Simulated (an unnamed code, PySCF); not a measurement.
Wanted: the gas-phase enthalpy of formation of C1[C@H]2C[C@@H]12 at 298 K. Reaction (SMILES): C1[C@H]2C[C@@H]12 + 6 C (CH4) -> 5 CC (C2H6) [ethane]; bond separation energy.

Structures are relaxed separately at B3LYP-D3(BJ)/def2-TZVP in the unnamed code. Valence correlation only, unless marked. Open shells are spin-unrestricted. Spin-orbit coupling is left out. Non-relativistic. CBS(X,Y): correlation extrapolated as X^-3; Hartree-Fock from the larger set. [CCSD(T)-MP2]/basis is that difference in the basis named. Thermal terms are rigid-rotor harmonic-oscillator values from B3LYP-D3(BJ) frequencies (PySCF) at 298.15 K and 1 atm. 1 Eh = 627.5095 kcal/mol. PBE is always shown; the other two functionals were drawn at random. The atomisation route leaves out scalar relativity and anharmonic zero-point terms, the atoms' spin-orbit terms, and in the frozen-core level the core correlation. Atomic data: G2/97 table in ASE.

Tabulated enthalpies of formation of the partners: C (CH4) -17.8 kcal/mol, ATcT 1.112; CC (C2H6) -20.0 kcal/mol, ATcT 1.112. G2/97 and CRC values are older and not checked against later work.

| level | computed ΔH of the reaction (kcal/mol) | ΔHf by atomisation and measured atoms (kcal/mol) |
|---|---|---|
| PBE/def2-TZVPD (unnamed code) | -44.2 | 28.5 |
| r2SCAN-D4/def2-TZVPD (unnamed code + dftd4) | -46.2 | 49.4 |
| PBE0-D4/def2-TZVPD (unnamed code + dftd4) | -49.4 | 39.7 |
| RI-MP2/CBS(cc-pVTZ,cc-pVQZ)+[CCSD(T)-MP2]/cc-pVTZ (unnamed code) | -48.4 | 56.0 |

### Question
Derive ΔHf from the reaction at each level, and compare how far the levels part by the two routes.

### Answer

The partners sum to 6.8 kcal/mol (products minus other reactants), so ΔHf = (6.8 - ΔH):
- PBE/def2-TZVPD: 51.0; errors -0.9 by the reaction, -23.4 by atomisation
- r2SCAN-D4/def2-TZVPD: 53.0; errors +1.1 by the reaction, -2.5 by atomisation
- PBE0-D4/def2-TZVPD: 56.2; errors +4.3 by the reaction, -12.2 by atomisation
- RI-MP2/CBS(cc-pVTZ,cc-pVQZ)+[CCSD(T)-MP2]/cc-pVTZ: 55.2; errors +3.3 by the reaction, +4.1 by atomisation
All levels span 5.2 kcal/mol by the reaction and 27.5 by atomisation; without PBE they span 3.2 and 16.3. The errors are against the measured 51.9 kcal/mol (G2/97 table).
